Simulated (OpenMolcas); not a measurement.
# the pair HS2···H, step by step

Wanted: a single-point energy (UHF/STO-3G), then a single-point energy (CASSCF(2,2)/STO-3G), then a single-point energy (CASPT2(2,2)/STO-3G), then a single-point energy (SC-NEVPT2(2,2)/STO-3G), then a single-point energy (MRCI(2,2)/STO-3G) of the pair HS2···H. 

The results are computed with OpenMolcas 26.06.

2 further runs of the same task are left out: 1 for a known fault of the program, 1 that didn't finish.

## 1. The system as given

The species is H2S2 (4 atoms), meant as a singlet with charge 0. The S2–H4 distance was set to 2.345 Å, away from the relaxed value.

Bond lengths: S1–S2 2.045 Å, S1–H3 1.340 Å. Angles: S2–S1–H3 98.1°. A long bond or contact: S2–H4 2.345 Å.

## 2. The energy at UHF/STO-3G (run 1)

step1.inp

```
* H2S2 Hartree-Fock
&GATEWAY
BasLib = $CurrDir
BasisSet
S.STO-3G....
S1 -0.851508 0.122167 -1.548154 angstrom
S2 -0.846638 1.351497 0.086466 angstrom
End of Basis
BasisSet
H.STO-3G....
H3 0.282752 0.556137 -2.113944 angstrom
H4 0.143010 -0.127830 1.612990 angstrom
End of Basis
&SEWARD
&SCF
UHF
Scramble = 0.25
PrOrbitals = 1 1
```

The basis set STO-3G is read from a file made from the Basis Set Exchange's data (not shown).

The run is started by

```console
export MOLCAS_MEM=1860
pymolcas step1.inp > step1.log
```

What it wrote (excerpt; [...] marks lines left out):

```text
--- Start Module: gateway ---
[...]
--- Stop Module: gateway /rc=_RC_ALL_IS_WELL_ ---
--- Start Module: seward ---
[...]
      Basis functions           20
--- Stop Module: seward /rc=_RC_ALL_IS_WELL_ ---
--- Start Module: scf ---
[...]
       Convergence after  28 Iterations
[...]
::    Total SCF energy                               -787.3768763245
[...]
      Total spin, S                                     0.5759496521
[...]
      Total electronic charge=   34.000000
      Total            charge=   -0.000000
[...]
      Dipole Moment (debye):
      Origin of the operator (angstrom)=   -0.8166    0.7209   -0.7162
                   X=  6.6434E-01               Y=  3.2508E-01               Z= -3.1875E-01           Total=  8.0537E-01
      Quadrupole Moment (debye*angstrom):
[...]
--- Stop Module: scf /rc=_RC_ALL_IS_WELL_ ---
[...]
```

It took 2 s on 1 thread of Arm Neoverse V1, shared host; peak memory 0.37 GiB.

## 3. A single-point energy at CASSCF(2,2)/STO-3G (run 2)

step2.input

```
* H2S2 CASSCF

&GATEWAY
  BasLib = $CurrDir
  BasisSet
  S.STO-3G....
  S1 -0.851508 0.122167 -1.548154 angstrom
  S2 -0.846638 1.351497 0.086466 angstrom
  End of Basis
  BasisSet
  H.STO-3G....
  H3 0.282752 0.556137 -2.113944 angstrom
  H4 0.143010 -0.127830 1.612990 angstrom
  End of Basis

&SEWARD

&RASSCF
  FileOrb = $CurrDir/step1.UnaOrb
  Spin = 1
  Nactel = 2 0 0
  Inactive = 16
  Ras2 = 2
  OrbListing = Nothing
```

The basis set STO-3G is read from a file made from the Basis Set Exchange's data (not shown).

The run is started by

```console
export MOLCAS_MEM=1860
pymolcas step2.input > step2.log
```

What it wrote (excerpt; [...] marks lines left out):

```text
--- Start Module: gateway ---
[...]
--- Stop Module: gateway /rc=_RC_ALL_IS_WELL_ ---
--- Start Module: seward ---
[...]
      Basis functions           20
--- Stop Module: seward /rc=_RC_ALL_IS_WELL_ ---
--- Start Module: rasscf ---
[...]
      Number of active orbitals                  2
[...]
      Spin quantum number                      0.0
[...]
      Active orbitals                            2
[...]
      Number of CSFs                             3
[...]
      Number of root(s) required                 1
[...]
      Convergence after 14 iterations
[...]
      printout of CI-coefficients larger than  0.05 for root  1
      energy=    -787.392571
      conf/sym  11     Coeff  Weight
             1  20  -0.87684 0.76885
             3  02   0.48078 0.23115
      Natural orbitals and occupation numbers for root  1
      sym 1:   1.537698   0.462302
      ************************************************************************************************************************
      *                                                    Final results                                                     *
[...]
::    RASSCF root number  1 Total energy:   -787.39257070
[...]
      Total electronic charge=   34.000000
      Total            charge=   -0.000000
[...]
      Dipole Moment (debye):
      Origin of the operator (angstrom)=   -0.8166    0.7209   -0.7162
                   X=  6.8043E-01               Y=  3.0511E-01               Z= -3.0963E-01           Total=  8.0743E-01
      Quadrupole Moment (debye*angstrom):
[...]
--- Stop Module: rasscf /rc=_RC_ALL_IS_WELL_ ---
[...]
```

Wall time 1.8 s (1 thread of Arm Neoverse V1, shared host); peak memory 0.37 GiB.

## 4. The energy at CASPT2(2,2)/STO-3G (run 3)

step3.input

```
* H2S2 CASPT2

&GATEWAY
  BasLib
  $CurrDir
  BasisSet
  S.STO-3G....
  S1 -0.851508 0.122167 -1.548154 angstrom
  S2 -0.846638 1.351497 0.086466 angstrom
  End of Basis
  BasisSet
  H.STO-3G....
  H3 0.282752 0.556137 -2.113944 angstrom
  H4 0.143010 -0.127830 1.612990 angstrom
  End of Basis

&SEWARD

&RASSCF
  FileOrb
  $CurrDir/step2.RasOrb
  Spin
  1
  Nactel
  2 0 0
  Inactive
  16
  Ras2
  2
  OrbListing
  Nothing

&CASPT2
  Imaginary
  0.1
  Frozen
  10
```

The basis set STO-3G is read from a file made from the Basis Set Exchange's data (not shown).

The run is started by

```console
export MOLCAS_MEM=1860
pymolcas step3.input > step3.log
```

What it wrote (excerpt; [...] marks lines left out):

```text
--- Start Module: gateway ---
[...]
--- Stop Module: gateway /rc=_RC_ALL_IS_WELL_ ---
[...]
      Basis functions           20
[...]
--- Start Module: rasscf ---
[...]
      Number of active orbitals                  2
[...]
      Spin quantum number                      0.0
[...]
      Active orbitals                            2
[...]
      Number of CSFs                             3
[...]
      Number of root(s) required                 1
[...]
      Convergence after  4 iterations
[...]
      printout of CI-coefficients larger than  0.05 for root  1
      energy=    -787.392571
      conf/sym  11     Coeff  Weight
             1  20  -0.87684 0.76885
             3  02   0.48078 0.23115
      Natural orbitals and occupation numbers for root  1
      sym 1:   1.537699   0.462301
      ************************************************************************************************************************
      *                                                    Final results                                                     *
[...]
::    RASSCF root number  1 Total energy:   -787.39257070
[...]
      Total electronic charge=   34.000000
      Total            charge=   -0.000000
[...]
      Dipole Moment (debye):
      Origin of the operator (angstrom)=   -0.8166    0.7209   -0.7162
                   X=  6.8044E-01               Y=  3.0512E-01               Z= -3.0960E-01           Total=  8.0744E-01
      Quadrupole Moment (debye*angstrom):
[...]
--- Stop Module: rasscf /rc=_RC_ALL_IS_WELL_ ---
--- Start Module: caspt2 ---
[...]
 ###    WARNING: User changed nr of frozen orbitals.                         ###
 ###############################################################################
[...]
      E2 (Variational):          -0.0380314055
      Total energy:            -787.4306021010
[...]
      Reference weight:           0.97682
[...]
::    CASPT2 Root  1     Total energy:   -787.43060210
[...]
--- Stop Module: caspt2 /rc=_RC_ALL_IS_WELL_ ---
[...]
```

It took 1.6 s on 1 thread of Arm Neoverse V1, shared host; peak memory 0.37 GiB.

## 5. The energy at SC-NEVPT2(2,2)/STO-3G (run 4)

step4.input

```
* H2S2 NEVPT2
>>> EXPORT MOLCAS_PRINT=2

&GATEWAY
 BasLib
 $CurrDir
 BasisSet
 S.STO-3G....
 S1 -0.851508 0.122167 -1.548154 angstrom
 S2 -0.846638 1.351497 0.086466 angstrom
 End of Basis
 BasisSet
 H.STO-3G....
 H3 0.282752 0.556137 -2.113944 angstrom
 H4 0.143010 -0.127830 1.612990 angstrom
 End of Basis

&SEWARD

&RASSCF
 FileOrb
 $CurrDir/step2.RasOrb
 Spin
 1
 Nactel
 2 0 0
 Inactive
 16
 Ras2
 2
 OrbListing
 Nothing

&CASPT2
 SC-NEVPT2
 Frozen
 10
```

The basis set STO-3G is read from a file made from the Basis Set Exchange's data (not shown).

The run is started by

```console
export MOLCAS_MEM=1860
pymolcas step4.input > step4.log
```

What it wrote (excerpt; [...] marks lines left out):

```text
--- Start Module: gateway ---
[...]
--- Stop Module: gateway /rc=_RC_ALL_IS_WELL_ ---
[...]
      Basis functions           20
[...]
--- Start Module: rasscf ---
[...]
      Number of active orbitals                  2
[...]
      Spin quantum number                      0.0
[...]
      Active orbitals                            2
[...]
      Number of CSFs                             3
[...]
      Number of root(s) required                 1
[...]
      Convergence after  4 iterations
[...]
      printout of CI-coefficients larger than  0.05 for root  1
      energy=    -787.392571
      conf/sym  11     Coeff  Weight
             1  20  -0.87684 0.76885
             3  02   0.48078 0.23115
      Natural orbitals and occupation numbers for root  1
      sym 1:   1.537699   0.462301
      ************************************************************************************************************************
      *                                                    Final results                                                     *
[...]
::    RASSCF root number  1 Total energy:   -787.39257070
[...]
      Total electronic charge=   34.000000
      Total            charge=   -0.000000
[...]
      Dipole Moment (debye):
      Origin of the operator (angstrom)=   -0.8166    0.7209   -0.7162
                   X=  6.8044E-01               Y=  3.0512E-01               Z= -3.0960E-01           Total=  8.0744E-01
      Quadrupole Moment (debye*angstrom):
[...]
--- Stop Module: rasscf /rc=_RC_ALL_IS_WELL_ ---
--- Start Module: caspt2 ---
[...]
 ###    WARNING: User changed nr of frozen orbitals.                         ###
 ###############################################################################
[...]
      E2 (Variational):          -0.0374178156
[...]
      E2 (Variational):          -0.0373886217
      Total energy:            -787.4299593172
[...]
      Reference weight:           0.97768
[...]
::    SC-NEVPT2 Root  1     Total energy:   -787.42995932
[...]
--- Stop Module: caspt2 /rc=_RC_ALL_IS_WELL_ ---
[...]
```

It took 1.6 s on 1 thread of Arm Neoverse V1, shared host; peak memory 0.37 GiB.

## 6. The energy at MRCI(2,2)/STO-3G (run 5)

step5.inp

```
&GATEWAY
  BasLib = $CurrDir
  BasisSet
  S.STO-3G....
  S1 -0.851508 0.122167 -1.548154 angstrom
  S2 -0.846638 1.351497 0.086466 angstrom
  End of Basis
  BasisSet
  H.STO-3G....
  H3 0.282752 0.556137 -2.113944 angstrom
  H4 0.143010 -0.127830 1.612990 angstrom
  End of Basis

&SEWARD

&RASSCF
  FileOrb = $CurrDir/step2.RasOrb
  Spin = 1
  Nactel = 2 0 0
  Inactive = 16
  Ras2 = 2
  OrbListing = Nothing

&MOTRA
  LumOrb
  Frozen = 10

&GUGA
  Electrons = 14
  Spin = 1
  Inactive = 6
  Active = 2
  CIAll = 1

&MRCI
  SDCI
```

The basis set STO-3G is read from a file made from the Basis Set Exchange's data (not shown).

The run is started by

```console
export MOLCAS_MEM=1860
pymolcas step5.inp > step5.log
```

What it wrote (excerpt; [...] marks lines left out):

```text
--- Start Module: gateway ---
[...]
--- Stop Module: gateway /rc=_RC_ALL_IS_WELL_ ---
[...]
      Basis functions           20
[...]
      Number of active orbitals                  2
[...]
      Spin quantum number                      0.0
[...]
      Active orbitals                            2
[...]
      Number of CSFs                             3
[...]
      Number of root(s) required                 1
[...]
      Convergence after  4 iterations
[...]
      printout of CI-coefficients larger than  0.05 for root  1
      energy=    -787.392571
      conf/sym  11     Coeff  Weight
             1  20  -0.87684 0.76885
             3  02   0.48078 0.23115
      Natural orbitals and occupation numbers for root  1
      sym 1:   1.537699   0.462301
      ************************************************************************************************************************
      *                                                    Final results                                                     *
[...]
::    RASSCF root number  1 Total energy:   -787.39257070
[...]
      Dipole Moment (debye):
      Origin of the operator (angstrom)=   -0.8166    0.7209   -0.7162
                   X=  6.8044E-01               Y=  3.0512E-01               Z= -3.0960E-01           Total=  8.0744E-01
      Quadrupole Moment (debye*angstrom):
[...]
      *** WARNING: Default frozen orbitals is overwritten by user input.
      *** Default values:  10
[...]
--- Start Module: guga ---
[...]
--- Stop Module: guga /rc=_RC_ALL_IS_WELL_ ---
--- Start Module: mrci ---
[...]
       (But an ACPF correction will be computed)
       USE THE DEFAULT ACPF G-VALUE GFAC=  0.14285714285714285
[...]
                      CI ENERGY:  -787.44524854
[...]
                ACPF CORRECTION:    -0.00245679
[...]
      Total electronic charge=   34.000000
      Total            charge=    0.000000
[...]
     ACPF CORRECTION:     -0.00245679
[...]
  CI State   1     Total energy:   -787.44524854     QDav:     -0.00288871     QACPF:     -0.00245679
[...]
--- Stop Module: mrci /rc=_RC_ALL_IS_WELL_ ---
[...]
```

Wall time 1.8 s (1 thread of Arm Neoverse V1, shared host); peak memory 0.37 GiB.

## 7. Results

| quantity | value |
| --- | --- |
| run 1, UHF/STO-3G: total energy | -787.37688 Eh |
| run 1, UHF/STO-3G: dipole moment | 0.81 D |
| run 1, UHF/STO-3G: HOMO energy | -6.72 eV |
| run 1, UHF/STO-3G: LUMO energy | 5.92 eV |
| run 1, UHF/STO-3G: HOMO–LUMO gap | 12.63 eV |
| run 1, UHF/STO-3G: ⟨S²⟩ | 0.908 |
| run 2, CASSCF(2,2)/STO-3G: total energy | -787.39257 Eh |
| run 2, CASSCF(2,2)/STO-3G: dipole moment (CASSCF density) | 0.81 D |
| run 3, CASPT2(2,2)/STO-3G: total energy | -787.43060 Eh |
| run 3, CASPT2(2,2)/STO-3G: dipole moment (CASSCF density) | 0.81 D |
| run 4, SC-NEVPT2(2,2)/STO-3G: total energy | -787.42996 Eh |
| run 4, SC-NEVPT2(2,2)/STO-3G: dipole moment (CASSCF density) | 0.81 D |
| run 5, MRCI(2,2)/STO-3G: total energy | -787.44525 Eh |
| run 5, MRCI(2,2)/STO-3G: dipole moment (CASSCF density) | 0.81 D |

In words: ⟨S²⟩ (run 1, UHF/STO-3G) is 0.91 where a pure singlet has 0.00: the reference is spin-contaminated.
